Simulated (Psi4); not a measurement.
# Si2NH6 (SMILES [SiH2]N[SiH3]) at U-r2SCAN/cc-pVDZ

What is the vertical ionisation energy of Si2NH6 at U-r2SCAN/cc-pVDZ? 

The calculation is run with Psi4 1.11.

2 further runs of the same task are left out: 2 set aside as unsound or not needed. Runs told in other sessions of the task aren't counted.

## (1) The system as given

Si2NH6 has 9 atoms, charge 0, and is taken as a doublet. SMILES: `[SiH2]N[SiH3]`. Geometry: relaxed at PBE0-D4/def2-TZVP. This is one conformer, not always the lowest.

Bond lengths: Si1–N2 1.730 Å, N2–Si3 1.731 Å, Si1–H4 1.491 Å, Si1–H5 1.494 Å, N2–H6 1.011 Å, Si3–H7 1.488 Å, Si3–H8 1.483 Å, Si3–H9 1.488 Å. Some angles: Si1–N2–Si3 128.1°, Si1–N2–H6 115.1°, Si3–N2–H6 116.2°, N2–Si1–H4 107.7°, N2–Si1–H5 108.7°, N2–Si3–H7 111.1°, N2–Si3–H8 107.0°, N2–Si3–H9 112.0°, H4–Si1–H5 110.7°, H7–Si3–H8 109.8°.

## (2) Energy and forces at U-r2SCAN/cc-pVDZ

job.in

```
memory 2.2 GB

molecule system {
  0 2
  Si    -1.200900     0.925300    -0.948400
  N      0.196900     0.625800     0.025200
  Si     0.611700    -0.820500     0.880200
  H     -1.616500    -0.372000    -1.554500
  H     -0.842900     1.913400    -2.010900
  H      0.764100     1.439300     0.222200
  H      1.982600    -1.276500     0.525400
  H     -0.378200    -1.853400     0.488500
  H      0.571600    -0.627700     2.355400
  symmetry c1
  no_reorient
  no_com
}

set globals {
  basis                cc-pVDZ
  reference            uks
  puream               true
  e_convergence        1e-09
  d_convergence        1e-08
  scf_type             pk
  dft_radial_points    99
  dft_spherical_points 590
  maxiter              100
}

result, w = gradient("r2scan", return_wfn=True)
```

Started as:

```bash
$ psi4 -i job.in -o job.out -n 1
```

job.out:

```text
[...]
  Running in c1 symmetry.
[...]
  Nuclear repulsion =  147.533691464414431
[...]
  Multiplicity = 2
[...]
  Nalpha       = 21
  Nbeta        = 20
[...]
    Number of basis functions: 80
[...]
   @UKS iter   1:  -636.94744308059524   -1.58631e-01   9.66572e-03 ADIIS/DIIS
[...]
   @UKS iter  13:  -637.22841246067981   -3.63798e-12   9.13071e-09 DIIS
[...]
   @S^2 Observed:                7.530855331E-01
[...]
  @UKS Final Energy:  -637.22841246067981
   => Energetics <=
    Nuclear Repulsion Energy =            147.5336914644144315
    One-Electron Energy =               -1173.7160753653042775
    Two-Electron Energy =                 439.8832436134274531
    DFT Exchange-Correlation Energy =     -50.9292721732174840
    Empirical Dispersion Energy =           0.0000000000000000
    VV10 Nonlocal Energy =                  0.0000000000000000
    Total Energy =                       -637.2284124606798059
  UHF NO Occupations:
  HONO-2 :   19  A 1.9998300
  HONO-1 :   20  A 1.9988363
[...]
 Multipole Moments:
 ------------------------------------------------------------------------------------
     Multipole            Electronic (a.u.)      Nuclear  (a.u.)        Total (a.u.)
 ------------------------------------------------------------------------------------
 L = 1.  Multiply by 2.5417464519 to convert [e a0] to [Debye]
 Dipole X            :         12.3984595          -12.0749720            0.3234875
 Dipole Y            :         -9.3616677            9.5826122            0.2209445
 Dipole Z            :          1.5958059           -1.4216410            0.1741649
 Magnitude           :                                                    0.4287121
[...]
  -Total Gradient:
     Atom            X                  Y                   Z
    ------   -----------------  -----------------  -----------------
       1        0.013855777531    -0.004620765888     0.004314539776
       2       -0.004561893029    -0.003090905894     0.001143863377
       3       -0.003154720383     0.009277219038    -0.006203774546
       4        0.001009294639     0.003597060629     0.001808786010
       5       -0.001130883462    -0.002707135158     0.003208351112
       6       -0.004502473792    -0.006456223027    -0.001850164960
       7       -0.004128302725     0.001522709910     0.001047477586
       8        0.002536528596     0.002719015750     0.000993085543
       9        0.000168406248    -0.000292438666    -0.004484532949
[...]
```

It took 63 s on 1 thread of Intel Xeon 6975P-C (Granite Rapids), shared host; peak memory 1.3 GiB.

## (3) The singlet cation, same level

input.json

```json
{
  "schema_name": "qcschema_input",
  "schema_version": 1,
  "molecule": {
    "schema_name": "qcschema_molecule",
    "schema_version": 2,
    "symbols": ["Si", "N", "Si", "H", "H", "H", "H", "H", "H"],
    "geometry": [-2.2693721, 1.74856358, -1.79221626, 0.37208707, 1.18259061, 0.0476211, 1.15594547, -1.55052029, 1.66333693, -3.05474228, -0.70297812, -2.93757926, -1.59285015, 3.61580197, -3.80005026, 1.44393973, 2.71988281, 0.41989714, 3.74657101, -2.4122354, 0.99286211, -0.71469442, -3.5024184, 0.92313121, 1.08016745, -1.18618109, 4.45106091],
    "molecular_charge": 1,
    "molecular_multiplicity": 1,
    "fix_symmetry": "c1",
    "fix_com": true,
    "fix_orientation": true
  },
  "driver": "gradient",
  "model": {
    "method": "r2scan",
    "basis": "cc-pVDZ"
  },
  "keywords": {
    "reference": "rks",
    "puream": true,
    "e_convergence": 1e-09,
    "d_convergence": 1e-08,
    "scf_type": "pk",
    "dft_radial_points": 99,
    "dft_spherical_points": 590
  }
}
```

Started as:

```bash
$ psi4 --qcschema input.json -n 1 --memory 2200MB
```

stdout, shortened:

```text
[...]
  Running in c1 symmetry.
[...]
  Nuclear repulsion =  147.533691585617134
[...]
  Multiplicity = 1
[...]
  Nalpha       = 20
  Nbeta        = 20
[...]
    Number of basis functions: 80
[...]
   @RKS iter   1:  -636.68260742949155    1.06204e-01   9.13734e-03 DIIS/ADIIS
[...]
   @RKS iter  12:  -636.95069674716149   -3.06954e-12   3.92463e-09 DIIS
[...]
  @RKS Final Energy:  -636.95069674716149
   => Energetics <=
    Nuclear Repulsion Energy =            147.5336915856171345
    One-Electron Energy =               -1164.5766305281047153
    Two-Electron Energy =                 430.6999577507331196
    DFT Exchange-Correlation Energy =     -50.6077155554069904
    Empirical Dispersion Energy =           0.0000000000000000
    VV10 Nonlocal Energy =                  0.0000000000000000
    Total Energy =                       -636.9506967471614871
[...]
 Multipole Moments:
 ------------------------------------------------------------------------------------
     Multipole            Electronic (a.u.)      Nuclear  (a.u.)        Total (a.u.)
 ------------------------------------------------------------------------------------
 L = 1.  Multiply by 2.5417464519 to convert [e a0] to [Debye]
 Dipole X            :         10.9727435          -12.0749720           -1.1022285
 Dipole Y            :         -8.2363075            9.5826121            1.3463046
 Dipole Z            :          0.7450588           -1.4216411           -0.6765822
 Magnitude           :                                                    1.8668710
[...]
  -Total Gradient:
     Atom            X                  Y                   Z
    ------   -----------------  -----------------  -----------------
       1       -0.047043651929     0.019842917109     0.020198646496
       2        0.039278048092    -0.029723372399     0.026134176312
       3       -0.010040801981     0.048185742708    -0.031422111020
       4        0.014038306446     0.000042682190    -0.011192571668
       5        0.010579876718    -0.012961854365    -0.010034385985
       6       -0.008851915770    -0.012991316829    -0.002483366888
       7       -0.002299272905    -0.005347939271     0.005375619096
       8        0.003287105378    -0.001646076546     0.003551139054
       9        0.001241739518    -0.005584006570    -0.000275932638
[...]
```

Run time: 44 s. Hardware: 1 thread of Intel Xeon 6975P-C (Granite Rapids), shared host; peak memory 1.3 GiB.

## (4) Outcome

At U-r2SCAN/cc-pVDZ:

| quantity | value |
| --- | --- |
| doublet Si2NH6: total energy | -637.22841 Eh |
| doublet Si2NH6: dipole moment | 1.09 D |
| doublet Si2NH6: HOMO energy (highest over α and β) | -4.57 eV |
| doublet Si2NH6: LUMO energy (lowest over α and β) | -2.27 eV |
| doublet Si2NH6: ⟨S²⟩ | 0.753 |
| doublet Si2NH6: largest force on an atom | 0.783 eV/Å |
| singlet cation: total energy | -636.95070 Eh |
| singlet cation: HOMO energy | -12.74 eV |
| singlet cation: LUMO energy | -10.27 eV |
| singlet cation: HOMO–LUMO gap | 2.47 eV |
| singlet cation: largest force on an atom | 3.003 eV/Å |
| vertical ionisation energy (to the singlet cation) | 7.557 eV |

In words: Removing an electron at fixed nuclei costs 7.56 eV (174 kcal/mol). The largest force (doublet Si2NH6) is 0.78 eV/Å: the shape isn't a stationary point for this species at this level. Only the singlet of the ionised species was computed; a triplet could lie lower.
